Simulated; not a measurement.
# CHB (singlet): wave-function methods side by side at distance B1–C2 = 1.810 Å, 6-31G

An exercise on one series of results from a longer session: the logs are not shown, and one member is left open.

Computed with an electronic-structure code, Gaussian basis. Level: 6-31G, core rule «outside noble gas», up to 2 orbitals frozen.

Plan: UHF; CCSD(T) on RHF; CCSD(T) on UHF; BCCD(T) on RHF; CISD; CCSDT(Q) on RHF; CCSDT(Q) on UHF; CISDTQ; CCSDTQ on RHF; CCSDTQ on UHF; CASSCF and MRCISD+Q, 2 electrons in 2 orbitals; CASSCF and NEVPT2, 2 electrons in 2 orbitals; CASSCF and MRCISD+Q, 8 electrons in 9 orbitals; CASSCF and NEVPT2, 8 electrons in 9 orbitals; Full CI; Full CI in the symmetry of the determinant.

41 further runs of the same task are left out: 13 for a known fault of the program, 20 that didn't finish, 8 set aside as unsound or not needed.

### The geometry

The geometry derives from a PBE0/def2-TZVP stationary point (not a proven minimum). One bond is set to the value named and the two fragments are kept rigid.

3 atoms, charge 0, spin multiplicity 1.

Atoms are counted from 1 here; the program's logs count them from 0.

Bond lengths: B1–H3 1.177 Å.

The first run:

File in.yaml:

```yaml
crystal:
  periodic: [false, false, false]
  atoms:
    - {symbol: B, position_ang: [0.000000, 0.000000, 0.210955]}
    - {symbol: C, position_ang: [0.000000, 0.000000, -1.599045]}
    - {symbol: H, position_ang: [0.000000, 0.000000, 1.388091]}
basis:
  gaussian: {orbitals: 6-31G}
magnetization: {spin_polarized: true, initial_magnetization: 0}
hamiltonian: {xc: hf}
output: {orbitals: {seedname: orbitals}}
```

Command:

```bash
$ dft run in.yaml --threads 1 --pin off --events-out ev --progress --plain --max-ram 2393MiB
```

Among the steps run: UHF; CCSD(T) on RHF; CCSD(T) on UHF; BCCD(T) on RHF; CISD; CCSDT(Q) on RHF; CCSDT(Q) on UHF; CISDTQ; CCSDTQ on RHF; CCSDTQ on UHF; CASSCF and MRCISD+Q, 2 electrons in 2 orbitals; CASSCF and NEVPT2, 2 electrons in 2 orbitals; CASSCF and MRCISD+Q, 8 electrons in 9 orbitals; CASSCF and NEVPT2, 8 electrons in 9 orbitals; Full CI; Full CI in the symmetry of the determinant.

One of the session's tables, all rows but one given; the rest of the session is left out.

| method | from FCI (kcal/mol) |
| --- | --- |
| RHF | +108.63 |
| RMP2 | +27.25 |
| CISD | ? |
| RCCSD | +7.18 |
| RCCSD(T) | +2.74 |
| BCCD(T) | +2.96 |
| RCCSDT | +2.02 |
| CISDTQ | +1.61 |
| RCCSDT(Q) | +0.98 |
| RCCSDTQ | +0.17 |
| CASSCF valence | +23.53 |
| NEVPT2 valence | +6.56 |
| MRCISD valence | +0.56 |
| MRCISD+Q valence | +0.10 |
| FCI | 0 |

**Question.** Estimate the row for CISD.

The run gave: from FCI (kcal/mol): +15.33. In the column «from FCI (kcal/mol)» it lies between RCCSD (+7.18) and CASSCF valence (+23.53).

Among the levels timed on like hardware and quicker than the yardstick, those that no quicker one beats, quickest first: CISD (0.48 s, +15.33 kcal/mol); RCCSD(T) (0.63 s, +2.74 kcal/mol); RCCSDT(Q) (1.5 s, +0.98 kcal/mol); MRCISD+Q valence (8 s, +0.10 kcal/mol).

Not comparable, so not listed: CASSCF and MRCISD+Q, 2 electrons in 2 orbitals (they don't share determinant, frozen orbitals or solution with the rows shown, or repeat one).

To keep in mind: The report flags that the cluster equations may have other roots. The yardstick is full CI for this spin, exact in this basis with these frozen cores. Left out of the table: CASSCF pair, NEVPT2 pair (the active space lost an orbital or holds another state than full CI finds). Left out of the table: UHF, UMP2, UCCSD, UCCSD(T), UCCSDT, UCCSDT(Q), UCCSDTQ (another determinant or state than the rows shown). The program flags RCCSDTQ as in doubt, so those rows may rest on another solution; read them beside their warnings. Of the multireference levels listed MRCISD+Q valence comes nearest in total energy (+0.10 kcal/mol), which doesn't show that its space is the better one. Warnings in the runs' records: large difference, other roots, passed over end.

Time and hardware: 16 timed runs behind this (inputs of 3 atoms) needed 0.36 to 39 s of wall time each (median 2.5 s), on one thread of Arm Neoverse V1. Of these: BCCD(T)/6-31G, 0.9 s; CCSD(T)/6-31G (2 runs), 0.63 to 2.9 s each; CCSDT(Q)/6-31G (2 runs), 1.5 to 6.5 s each; CCSDTQ/6-31G (2 runs), 11 to 39 s each. This isn't a like-for-like benchmark. The hosts were shared, so the times are rough. The program was a development build.
